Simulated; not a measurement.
# Nudged elastic band run: BH6N2

input.yaml

```yaml
crystal:
  periodic: [false, false, false]
  atoms:
    - { symbol: B, position_ang: [0.016135, -0.158672, -0.247332] }
    - { symbol: H, position_ang: [0.027302, -0.650997, 0.859138] }
    - { symbol: "N", position_ang: [1.250698, 0.072262, -0.88887] }
    - { symbol: H, position_ang: [2.130863, -0.159125, -0.452133] }
    - { symbol: H, position_ang: [1.348633, 0.477603, -1.810657] }
    - { symbol: "N", position_ang: [-1.230639, 0.152819, -0.828225] }
    - { symbol: H, position_ang: [-2.101726, -0.021201, -0.348826] }
    - { symbol: H, position_ang: [-1.346265, 0.564595, -1.745107] }
    - { symbol: H, position_ang: [-0.094999, -0.277285, 3.592013] }
magnetization:
  spin_polarized: true
  initial_magnetization: 1
basis:
  gaussian: { orbitals: def2-SVP }
hamiltonian:
  xc: cam_b3lyp
neb:
  order_check: false
  images: 7
  f_tol: 0.05
  max_iterations: 60
  final_atoms:
    - { symbol: B, position_ang: [-0.29744376, -0.63071703, -1.06558949] }
    - { symbol: H, position_ang: [0.84745921, -0.13430209, 2.15094723] }
    - { symbol: "N", position_ang: [0.89790974, -0.13889142, -0.52261543] }
    - { symbol: H, position_ang: [1.68862628, -0.73452673, -0.32090569] }
    - { symbol: H, position_ang: [1.09418157, 0.8492944, -0.38522827] }
    - { symbol: "N", position_ang: [-1.43004797, 0.09529301, -1.44626622] }
    - { symbol: H, position_ang: [-2.25942817, -0.34702219, -1.81613518] }
    - { symbol: H, position_ang: [-1.50985065, 1.10547806, -1.36657784] }
    - { symbol: H, position_ang: [0.96859576, -0.064607, 2.90237189] }
  initial_path:
    images:
      - { positions_ang: [[0.016135, -0.158672, -0.247332], [0.027302, -0.650997, 0.859138], [1.250698, 0.072262, -0.88887], [2.130863, -0.159125, -0.452133], [1.348633, 0.477603, -1.810657], [-1.230639, 0.152819, -0.828225], [-2.101726, -0.021201, -0.348826], [-1.346265, 0.564595, -1.745107], [-0.094999, -0.277285, 3.592013]] }
      - { positions_ang: [[0.01242913, -0.12059613, -0.18552441], [0.02307636, -0.50087392, 1.00415178], [1.27263368, 0.05209563, -0.86264916], [2.04453069, -0.35108113, -0.60582484], [1.46292762, 0.58538979, -1.6172801], [-1.25937921, 0.12540777, -0.81253314], [-2.08369154, -0.20661638, -0.43342141], [-1.40539001, 0.6442193, -1.65060822], [-0.06713473, -0.22794594, 3.29369049]] }
      - { positions_ang: [[0.00872326, -0.08252026, -0.12371682], [0.01885073, -0.35075083, 1.14916556], [1.29456936, 0.03192926, -0.83642832], [1.95819838, -0.54303726, -0.75951668], [1.57722224, 0.69317658, -1.42390319], [-1.28811941, 0.09799654, -0.79684127], [-2.06565708, -0.39203177, -0.51801682], [-1.46451502, 0.72384361, -1.55610943], [-0.03927046, -0.17860688, 2.99536798]] }
      - { positions_ang: [[0.00501739, -0.04444439, -0.06190924], [0.01462509, -0.20062775, 1.29417934], [1.31650503, 0.0117629, -0.81020748], [1.87186607, -0.73499339, -0.91320852], [1.69151687, 0.80096337, -1.23052629], [-1.31685962, 0.07058531, -0.78114941], [-2.04762262, -0.57744715, -0.60261222], [-1.52364002, 0.80346791, -1.46161065], [-0.01140619, -0.12926782, 2.69704547]] }
      - { positions_ang: [[0.00131152, -0.00636852, -0.00010165], [0.01039946, -0.05050466, 1.43919311], [1.33844071, -0.00840347, -0.78398664], [1.78553376, -0.92694952, -1.06690035], [1.80581149, 0.90875016, -1.03714938], [-1.34559982, 0.04317408, -0.76545755], [-2.02958817, -0.76286253, -0.68720763], [-1.58276503, 0.88309222, -1.36711187], [0.01645808, -0.07992876, 2.39872295]] }
      - { positions_ang: [[-0.0733773, -0.16245565, -0.26647361], [0.21966439, -0.07145402, 1.61713164], [1.22830797, -0.04102546, -0.71864383], [1.76130689, -0.87884382, -0.88040169], [1.62790401, 0.89388622, -0.8741691], [-1.36671186, 0.05620382, -0.93565972], [-2.08704817, -0.65890245, -0.96943952], [-1.56453644, 0.93868868, -1.36697836], [0.2544925, -0.07609832, 2.52463519]] }
      - { positions_ang: [[-0.14806612, -0.31854277, -0.53284557], [0.42892933, -0.09240338, 1.79507017], [1.11817523, -0.07364745, -0.65330103], [1.73708002, -0.83073813, -0.69390302], [1.44999653, 0.87902228, -0.71118883], [-1.3878239, 0.06923355, -1.10586188], [-2.14450817, -0.55494236, -1.25167141], [-1.54630784, 0.99428514, -1.36684485], [0.49252692, -0.07226788, 2.65054742]] }
      - { positions_ang: [[-0.22275494, -0.4746299, -0.79921753], [0.63819427, -0.11335274, 1.9730087], [1.00804248, -0.10626943, -0.58795823], [1.71285315, -0.78263243, -0.50740435], [1.27208905, 0.86415834, -0.54820855], [-1.40893594, 0.08226328, -1.27606405], [-2.20196817, -0.45098228, -1.5339033], [-1.52807925, 1.0498816, -1.36671135], [0.73056134, -0.06843744, 2.77645966]] }
      - { positions_ang: [[-0.29744376, -0.63071703, -1.06558949], [0.84745921, -0.13430209, 2.15094723], [0.89790974, -0.13889142, -0.52261543], [1.68862628, -0.73452673, -0.32090569], [1.09418157, 0.8492944, -0.38522827], [-1.43004797, 0.09529301, -1.44626622], [-2.25942817, -0.34702219, -1.81613518], [-1.50985065, 1.10547806, -1.36657784], [0.96859576, -0.064607, 2.90237189]] }
```

Launched with:

```bash
$ dft run input.yaml --threads 4 --pin off --max-ram 5120MiB --backend cpu --events-out ev --progress --plain --runs-dir out
```

Output, in part (warnings, iteration lines, the closing report on the highest movable image, with atoms numbered from 0):

```
NEB end point (image 0): max|allowed force component| = 1.064e-2 eV/Å (the criterion of neb.relax_end_points is 1.000e-2)
NEB end point (image 8): max|allowed force component| = 1.467e-2 eV/Å (the criterion of neb.relax_end_points is 1.000e-2)
NEB iter   1: max|band force component| = 9.020e0 eV/Å  barrier→ = 2.7158 eV  barrier← = 2.5573 eV  Δτ_max = 0.2000 Å  (276 SCF iters)
NEB iter   2: max|band force component| = 2.672e0 eV/Å  barrier→ = 1.8438 eV  barrier← = 1.6853 eV  Δτ_max = 0.2000 Å  (230 SCF iters)
NEB iter   3: max|band force component| = 2.078e0 eV/Å  barrier→ = 1.4513 eV  barrier← = 1.2928 eV  Δτ_max = 0.1019 Å  (229 SCF iters)
NEB iter   4: max|band force component| = 6.149e-1 eV/Å  barrier→ = 1.0608 eV  barrier← = 0.9023 eV  Δτ_max = 0.1969 Å  (222 SCF iters)
NEB iter   5: max|band force component| = 6.805e-1 eV/Å  barrier→ = 0.8462 eV  barrier← = 0.6877 eV  Δτ_max = 0.0977 Å  (226 SCF iters)
NEB iter   6: max|band force component| = 4.899e-1 eV/Å  barrier→ = 0.7629 eV  barrier← = 0.6044 eV  CI = image 4  Δτ_max = 0.0994 Å  (214 SCF iters)
NEB iter   7: max|band force component| = 4.372e-1 eV/Å  barrier→ = 0.7302 eV  barrier← = 0.5717 eV  CI = image 4  Δτ_max = 0.1974 Å  (214 SCF iters)
NEB iter   8: max|band force component| = 5.607e-1 eV/Å  barrier→ = 0.7253 eV  barrier← = 0.5668 eV  CI = image 4  Δτ_max = 0.1007 Å  (216 SCF iters)
NEB iter   9: max|band force component| = 5.412e-1 eV/Å  barrier→ = 0.7192 eV  barrier← = 0.5607 eV  CI = image 4  Δτ_max = 0.0996 Å  (218 SCF iters)
NEB iter  10: max|band force component| = 6.707e-1 eV/Å  barrier→ = 0.7041 eV  barrier← = 0.5456 eV  CI = image 4  Δτ_max = 0.0997 Å  (216 SCF iters)
NEB iter  11: max|band force component| = 7.909e-1 eV/Å  barrier→ = 0.6562 eV  barrier← = 0.4977 eV  CI = image 4  Δτ_max = 0.0998 Å  (220 SCF iters)
NEB iter  12: max|band force component| = 8.759e-1 eV/Å  barrier→ = 0.6211 eV  barrier← = 0.4626 eV  CI = image 4  Δτ_max = 0.1997 Å  (222 SCF iters)
NEB iter  13: max|band force component| = 8.555e-1 eV/Å  barrier→ = 0.5554 eV  barrier← = 0.3969 eV  CI = image 4  Δτ_max = 0.1969 Å  (222 SCF iters)
NEB iter  14: max|band force component| = 7.670e-1 eV/Å  barrier→ = 0.5006 eV  barrier← = 0.3421 eV  CI = image 4  Δτ_max = 0.1963 Å  (214 SCF iters)
NEB iter  15: max|band force component| = 5.968e-1 eV/Å  barrier→ = 0.4280 eV  barrier← = 0.2695 eV  CI = image 4  Δτ_max = 0.1973 Å  (202 SCF iters)
NEB iter  16: max|band force component| = 5.644e-1 eV/Å  barrier→ = 0.4219 eV  barrier← = 0.2634 eV  CI = image 4  Δτ_max = 0.2000 Å  (206 SCF iters)
NEB iter  17: max|band force component| = 9.161e-1 eV/Å  barrier→ = 0.4689 eV  barrier← = 0.3104 eV  CI = image 4  Δτ_max = 0.0910 Å  (208 SCF iters)
NEB iter  18: max|band force component| = 1.570e-1 eV/Å  barrier→ = 0.3880 eV  barrier← = 0.2295 eV  CI = image 4  Δτ_max = 0.1443 Å  (202 SCF iters)
NEB iter  19: max|band force component| = 2.639e-1 eV/Å  barrier→ = 0.3849 eV  barrier← = 0.2264 eV  CI = image 4  Δτ_max = 0.0726 Å  (204 SCF iters)
NEB iter  20: max|band force component| = 2.549e-1 eV/Å  barrier→ = 0.3860 eV  barrier← = 0.2274 eV  CI = image 4  Δτ_max = 0.0727 Å  (217 SCF iters)
NEB iter  21: max|band force component| = 1.165e-1 eV/Å  barrier→ = 0.3813 eV  barrier← = 0.2228 eV  CI = image 4  Δτ_max = 0.1469 Å  (220 SCF iters)
NEB iter  22: max|band force component| = 3.651e-1 eV/Å  barrier→ = 0.3809 eV  barrier← = 0.2224 eV  CI = image 4  Δτ_max = 0.0731 Å  (212 SCF iters)
NEB iter  23: max|band force component| = 4.371e-1 eV/Å  barrier→ = 0.3807 eV  barrier← = 0.2222 eV  CI = image 4  Δτ_max = 0.1462 Å  (209 SCF iters)
NEB iter  24: max|band force component| = 4.872e-1 eV/Å  barrier→ = 0.3807 eV  barrier← = 0.2222 eV  CI = image 4  Δτ_max = 0.1850 Å  (202 SCF iters)
NEB iter  25: max|band force component| = 6.590e-1 eV/Å  barrier→ = 0.3803 eV  barrier← = 0.2218 eV  CI = image 4  Δτ_max = 0.0891 Å  (208 SCF iters)
NEB iter  26: max|band force component| = 2.913e-1 eV/Å  barrier→ = 0.3802 eV  barrier← = 0.2217 eV  CI = image 4  Δτ_max = 0.0906 Å  (208 SCF iters)
NEB iter  27: max|band force component| = 1.406e-1 eV/Å  barrier→ = 0.3804 eV  barrier← = 0.2219 eV  CI = image 4  Δτ_max = 0.1251 Å  (212 SCF iters)
NEB iter  28: max|band force component| = 1.004e-1 eV/Å  barrier→ = 0.3801 eV  barrier← = 0.2216 eV  CI = image 4  Δτ_max = 0.0683 Å  (202 SCF iters)
NEB iter  29: max|band force component| = 6.597e-2 eV/Å  barrier→ = 0.3801 eV  barrier← = 0.2216 eV  CI = image 4  Δτ_max = 0.0700 Å  (193 SCF iters)
NEB iter  30: max|band force component| = 3.505e-2 eV/Å  barrier→ = 0.3801 eV  barrier← = 0.2216 eV  CI = image 4  Δτ_max = 0.0000 Å  (377 SCF iters)
Total energy: -3748.55251009 eV, -137.7567638858 hartree
Atom 0 at     0.002626    -0.011010    -0.166656 Å, force    -0.005704    -0.001394    -0.002491 eV/Å
Atom 1 at     0.014903    -0.435020     1.442796 Å, force     0.004802     0.003553    -0.003986 eV/Å
Atom 2 at     1.252857     0.082945    -0.786559 Å, force     0.000413    -0.000650     0.004260 eV/Å
Atom 3 at     2.114464    -0.095073    -0.289573 Å, force     0.001925     0.000455    -0.002440 eV/Å
Atom 4 at     1.391435     0.331617    -1.761061 Å, force     0.000393     0.000003    -0.000110 eV/Å
Atom 5 at    -1.261588     0.205041    -0.724664 Å, force    -0.000962     0.000563     0.001390 eV/Å
Atom 6 at    -2.110970     0.110760    -0.185425 Å, force    -0.000129    -0.000158    -0.000906 eV/Å
Atom 7 at    -1.423485     0.468038    -1.691767 Å, force     0.000957     0.000330    -0.000931 eV/Å
Atom 8 at     0.019761    -0.657300     2.292910 Å, force    -0.001696    -0.002702     0.005215 eV/Å
Dipole moment:    -0.004896     0.137526    -0.521535 e Å
```

It converged. A vibrational analysis at the climbing image gives one clearly imaginary mode, 723i cm⁻¹: a first-order saddle point.

Final band (atoms are numbered from 1 in the order of the input):

```json
{"image": "0", "path coordinate (Å)": "0.00", "energy (kcal/mol)": "0.0", "B1–H2 (Å)": "1.21", "H2–H9 (Å)": "2.76"}
{"image": "1", "path coordinate (Å)": "0.55", "energy (kcal/mol)": "0.0", "B1–H2 (Å)": "1.21", "H2–H9 (Å)": "2.48"}
{"image": "2", "path coordinate (Å)": "1.10", "energy (kcal/mol)": "0.1", "B1–H2 (Å)": "1.21", "H2–H9 (Å)": "2.23"}
{"image": "3", "path coordinate (Å)": "1.65", "energy (kcal/mol)": "1.1", "B1–H2 (Å)": "1.23", "H2–H9 (Å)": "1.65"}
{"image": "4", "path coordinate (Å)": "2.20", "energy (kcal/mol)": "8.8", "B1–H2 (Å)": "1.66", "H2–H9 (Å)": "0.88"}
{"image": "5", "path coordinate (Å)": "3.47", "energy (kcal/mol)": "4.6", "B1–H2 (Å)": "2.74", "H2–H9 (Å)": "0.77"}
{"image": "6", "path coordinate (Å)": "4.74", "energy (kcal/mol)": "4.5", "B1–H2 (Å)": "3.05", "H2–H9 (Å)": "0.77"}
{"image": "7", "path coordinate (Å)": "6.01", "energy (kcal/mol)": "4.2", "B1–H2 (Å)": "3.13", "H2–H9 (Å)": "0.76"}
{"image": "8", "path coordinate (Å)": "7.28", "energy (kcal/mol)": "3.7", "B1–H2 (Å)": "3.45", "H2–H9 (Å)": "0.76"}
```

Time of the run: 4 min on 4 threads of Intel(R) Xeon(R) Platinum 8259CL CPU @ 2.50GHz (Skylake/Cascade Lake), on a shared host, peak memory 0.23 GiB.
